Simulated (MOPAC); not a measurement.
# C3H5F (allyl fluoride) at PM6-D3H4

What is the adiabatic ionisation energy of C3H5F (allyl fluoride) at PM6-D3H4? 

The results are computed with MOPAC 23.2.5.

5 further runs of the same task are left out: 5 set aside as unsound or not needed.

## (1) The structure to begin with

C3H5F has 9 atoms, charge 0, and is taken as a singlet. As SMILES, `C=CCF`. All atoms were displaced at random from a relaxed shape. The run starts from this shape.

Bond lengths: C1–C2 1.322 Å, C2–C3 1.481 Å, C3–F4 1.380 Å, C1–H5 1.082 Å, C1–H6 1.095 Å, C2–H7 1.102 Å, C3–H8 1.110 Å, C3–H9 1.103 Å. Some angles: C1–C2–C3 124.9°, C2–C3–F4 110.7°, C1–C2–H7 120.4°, C3–C2–H7 114.6°, C2–C1–H5 122.2°, C2–C1–H6 119.2°, C2–C3–H8 112.0°, C2–C3–H9 110.6°, F4–C3–H8 107.5°, F4–C3–H9 107.6°.

## (2) A geometry optimisation at PM6-D3H4

job.mop

```
PM6-D3H4 EF MULLIK GRADIENTS GNORM=0.01 CYCLES=300 DISP AUX(PRECISION=6) T=10M THREADS=1
C3H5F

C     -0.572095 +1     1.138594 +1    -0.602680 +1
C      0.339259 +1     0.212858 +1    -0.357233 +1
C      0.210487 +1    -0.853564 +1     0.662670 +1
F      0.435992 +1    -2.095010 +1     0.103110 +1
H     -0.418266 +1     1.917552 +1    -1.337626 +1
H     -1.526503 +1     1.103691 +1    -0.067229 +1
H      1.303444 +1     0.224656 +1    -0.890299 +1
H      0.936938 +1    -0.724359 +1     1.492290 +1
H     -0.805861 +1    -0.859652 +1     1.090880 +1
```

On the command line:

```sh
$ mopac job.mop
```

job.out:

```text
MOPAC v23.2.5
PM6-D3H4 CALCULATION RESULTS
[...]
 *  GNORM      - EXIT WHEN GRADIENT NORM DROPS BELOW 0.010
[...]
           Empirical Formula: C3 H5 F  =     9 atoms
      MOLECULAR POINT GROUP   :   C1
[...]
 CYCLE:     1 TIME:   0.008 TIME LEFT: 10.00M  GRAD.:    71.575 HEAT: -33.70198
[...]
 CYCLE:    90 TIME:   0.000 TIME LEFT: 10.00M  GRAD.:     0.073 HEAT: -35.68784
[...]
     SCF FIELD WAS ACHIEVED
[...]
                              SUM =        -35.68779 KCAL/MOL = FINAL HEAT OF FORMATION
          TOTAL ENERGY            =       -905.99757 EV
          ELECTRONIC ENERGY       =      -2415.03980 EV
          CORE-CORE REPULSION     =       1509.04223 EV
          COSMO AREA              =        100.10 SQUARE ANGSTROMS
          COSMO VOLUME            =         82.88 CUBIC ANGSTROMS
          GRADIENT NORM           =          0.07313          =       0.02438 PER ATOM
          IONIZATION POTENTIAL    =         10.508696 EV
          HOMO LUMO ENERGIES (EV) =        -10.509  0.840
          NO. OF FILLED LEVELS    =         12
          MOLECULAR WEIGHT        =         60.0709         POINT GROUP:  Cs
[...]
                             CARTESIAN COORDINATES
   1    C       -0.451089246     1.271132697    -0.483894520
   2    C        0.170833122     0.094097927    -0.513898856
   3    C        0.030487208    -0.919948785     0.582129644
   4    F        0.779275672    -2.032615497     0.279555579
   5    H       -0.342653500     2.000764901    -1.285272488
   6    H       -1.101029293     1.577131632     0.333566675
   7    H        0.820104457    -0.195107523    -1.345481331
   8    H        0.431497398    -0.534153879     1.550268018
   9    H       -1.023495635    -1.276038410     0.677676881
           Empirical Formula: C3 H5 F  =     9 atoms
      MOLECULAR POINT GROUP   :   Cs
[...]
              NET ATOMIC CHARGES AND DIPOLE CONTRIBUTIONS
  ATOM NO.   TYPE          CHARGE      No. of ELECS.   s-Pop       p-Pop
    1          C          -0.349698        4.3497     1.12071     3.22899
    2          C          -0.131049        4.1310     1.11616     3.01488
    3          C          -0.090251        4.0903     1.12503     2.96523
    4          F          -0.191245        7.1912     1.97276     5.21849
    5          H           0.159067        0.8409     0.84093
    6          H           0.153621        0.8464     0.84638
    7          H           0.158557        0.8414     0.84144
    8          H           0.145505        0.8545     0.85449
    9          H           0.145493        0.8545     0.85451
 DIPOLE           X         Y         Z       TOTAL
 POINT-CHG.    -0.942     1.350     0.424     1.700
 HYBRID         0.098    -0.158    -0.030     0.189
 SUM           -0.844     1.192     0.394     1.513
[...]
 * JOB ENDED NORMALLY *
[...]
```

Wall time 0.12 s (1 thread of Intel Xeon 6975P-C (Granite Rapids), shared host).

Steps, from the record of the run:

```
step  energy from the first frame kept (eV)  largest force (eV/Å)
   0                                 0.0000                2.3058
   4                                -0.0459                0.6454
   8                                -0.0569                0.0957
  12                                -0.0583                0.0394
  16                                -0.0592                0.0326
  20                                -0.0628                0.1505
  24                                -0.0713                0.2559
  28                                -0.0758                0.0485
  32                                -0.0830                0.0565
  36                                -0.0849                0.0700
  40                                -0.0857                0.0466
  44                                -0.0861                0.0332
  48                                -0.0860                0.0623
  52                                -0.0861                0.0033
  56                                -0.0861                0.0029
  60                                -0.0861                0.0017
  64                                -0.0861                0.0023
  68                                -0.0861                0.0014
  72                                -0.0861                0.0008
  76                                -0.0861                0.0008
  80                                -0.0861                0.0011
  84                                -0.0861                0.0332
  88                                -0.0861                0.0253
  89                                -0.0861                0.0024
```

After the run. Bond lengths: C1–C2 1.332 Å, C2–C3 1.500 Å, C3–F4 1.375 Å, C1–H5 1.089 Å, C1–H6 1.088 Å, C2–H7 1.094 Å, C3–H8 1.117 Å, C3–H9 1.117 Å. Some angles: C1–C2–C3 122.5°, C2–C3–F4 109.6°, C1–C2–H7 121.9°, C3–C2–H7 115.6°, C2–C1–H5 121.9°, C2–C1–H6 123.0°, C2–C3–H8 111.5°, C2–C3–H9 111.5°, F4–C3–H8 106.0°, F4–C3–H9 106.0°.

## (3) The doublet cation: a structure relaxation at PM6-D3H4

input.mop

```
PM6-D3H4 DISP CHARGE=1 CYCLES=300 GNORM=0.05 AUX(PRECISION=9) THREADS=1
C3H5F optimise

C     -0.451089 +1     1.271133 +1    -0.483895 +1
C      0.170833 +1     0.094098 +1    -0.513899 +1
C      0.030487 +1    -0.919949 +1     0.582130 +1
F      0.779276 +1    -2.032615 +1     0.279556 +1
H     -0.342654 +1     2.000765 +1    -1.285272 +1
H     -1.101029 +1     1.577132 +1     0.333567 +1
H      0.820104 +1    -0.195108 +1    -1.345481 +1
H      0.431497 +1    -0.534154 +1     1.550268 +1
H     -1.023496 +1    -1.276038 +1     0.677677 +1
```

On the command line:

```sh
$ mopac input.mop
```

input.out:

```text
MOPAC v23.2.5
PM6-D3H4 CALCULATION RESULTS
[...]
 *  GNORM      - EXIT WHEN GRADIENT NORM DROPS BELOW 0.050
[...]
           Empirical Formula: C3 H5 F  =     9 atoms
      MOLECULAR POINT GROUP   :   Cs
[...]
 CYCLE:     1 TIME:   0.008 TIME LEFT:  2.00D  GRAD.:   178.120 HEAT:  198.5458
[...]
 CYCLE:    22 TIME:   0.000 TIME LEFT:  2.00D  GRAD.:     0.042 HEAT:  191.8864
[...]
     SCF FIELD WAS ACHIEVED
[...]
                              SUM =        191.88642 KCAL/MOL = FINAL HEAT OF FORMATION
          TOTAL ENERGY            =       -896.12279 EV
          ELECTRONIC ENERGY       =      -2393.01591 EV
          CORE-CORE REPULSION     =       1496.89312 EV
          COSMO AREA              =        100.76 SQUARE ANGSTROMS
          COSMO VOLUME            =         83.61 CUBIC ANGSTROMS
          GRADIENT NORM           =          0.04185          =       0.01395 PER ATOM
          IONIZATION POTENTIAL    =         17.513014 EV
          ALPHA SOMO LUMO (EV)    =        -17.513 -7.381
          BETA  SOMO LUMO (EV)    =        -18.974 -9.192
          NO. OF ALPHA ELECTRONS  =         12
          NO. OF BETA  ELECTRONS  =         11
          MOLECULAR WEIGHT        =         60.0709         POINT GROUP:  Cs
[...]
                             CARTESIAN COORDINATES
   1    C       -0.471886788     1.308715683    -0.478629478
   2    C        0.188061738     0.052454455    -0.510521140
   3    C        0.047426363    -0.924926716     0.555973850
   4    F        0.781508558    -2.044183205     0.290083677
   5    H       -0.349192051     2.035254459    -1.302447186
   6    H       -1.125686562     1.610202050     0.355775015
   7    H        0.838719385    -0.199899537    -1.381744852
   8    H        0.400463579    -0.527524192     1.569614128
   9    H       -1.035730616    -1.264009368     0.704310411
           Empirical Formula: C3 H5 F  =     9 atoms
      MOLECULAR POINT GROUP   :   Cs
[...]
              NET ATOMIC CHARGES AND DIPOLE CONTRIBUTIONS
  ATOM NO.   TYPE          CHARGE      No. of ELECS.   s-Pop       p-Pop
    1          C          -0.053423        4.0534     1.20288     2.85054
    2          C           0.189202        3.8108     1.18866     2.62214
    3          C          -0.242563        4.2426     1.13770     3.10486
    4          F          -0.049545        7.0495     1.97532     5.07423
    5          H           0.219978        0.7800     0.78002
    6          H           0.210376        0.7896     0.78962
    7          H           0.218572        0.7814     0.78143
    8          H           0.253636        0.7464     0.74636
    9          H           0.253767        0.7462     0.74623
 DIPOLE           X         Y         Z       TOTAL
 POINT-CHG.    -2.207     5.213    -0.775     5.714
 HYBRID         0.075    -0.057    -0.077     0.122
 SUM           -2.132     5.157    -0.852     5.645
[...]
                    (S**2)  =    0.753024
[...]
 * JOB ENDED NORMALLY *
[...]
```

Run time: 0.06 s. Hardware: 1 thread of Intel Xeon 6975P-C (Granite Rapids), shared host.

Step by step:

```
step  energy from the first frame kept (eV)  largest force (eV/Å)
   0                                 0.0000                5.7771
   1                                -0.1805                2.6454
   2                                -0.2385                1.1115
   3                                -0.2718                0.6006
   4                                -0.2733                0.7512
   5                                -0.2841                0.2803
   6                                -0.2845                0.4160
   7                                -0.2881                0.0927
   8                                -0.2884                0.0540
   9                                -0.2887                0.0379
  10                                -0.2887                0.0525
  11                                -0.2887                0.0233
  12                                -0.2887                0.0364
  13                                -0.2888                0.0058
  14                                -0.2888                0.0044
  15                                -0.2888                0.0029
  16                                -0.2888                0.0059
  17                                -0.2888                0.0027
  18                                -0.2888                0.0021
  19                                -0.2888                0.0022
  20                                -0.2888                0.0017
  21                                -0.2888                0.0014
```

After the run. Bond lengths: C1–C2 1.419 Å, C2–C3 1.453 Å, C3–F4 1.365 Å, C1–H5 1.105 Å, C1–H6 1.102 Å, C2–H7 1.116 Å, C3–H8 1.145 Å, C3–H9 1.145 Å. Some angles: C1–C2–C3 122.3°, C2–C3–F4 110.9°, C1–C2–H7 119.3°, C3–C2–H7 118.5°, C2–C1–H5 120.9°, C2–C1–H6 122.3°, C2–C3–H8 112.7°, C2–C3–H9 112.7°, F4–C3–H8 106.9°, F4–C3–H9 106.9°.

## (4) What came out

Level: PM6-D3H4.

| quantity | value |
| --- | --- |
| run 1, PM6-D3H4: total energy at the end | -33.29480 Eh |
| run 1, PM6-D3H4: dipole moment | 1.51 D |
| run 1, PM6-D3H4: HOMO energy | -10.51 eV |
| run 1, PM6-D3H4: LUMO energy | 0.84 eV |
| run 1, PM6-D3H4: HOMO–LUMO gap | 11.35 eV |
| run 1, PM6-D3H4: dispersion energy | -2.00 kJ/mol |
| run 1, PM6-D3H4: heat of formation | -35.7 kcal/mol |
| doublet cation: total energy at the end | -32.93191 Eh |
| doublet cation: HOMO energy (over α and β) | -17.51 eV |
| doublet cation: LUMO energy (over α and β) | -9.19 eV |
| doublet cation: dispersion energy | -2.03 kJ/mol |
| doublet cation: heat of formation | 191.9 kcal/mol |
| doublet cation: ⟨S²⟩ | 0.753 |
| adiabatic ionisation energy (to the doublet cation, no zero-point term) | 9.869 eV |

**Reading.** The adiabatic ionisation energy (to the doublet cation, no zero-point term) is 9.87 eV (228 kcal/mol). The optimisation (run 1, PM6-D3H4) took 89 steps and changed the energy by -0.086 eV. The optimisation (doublet cation) took 21 steps and changed the energy by -0.289 eV.
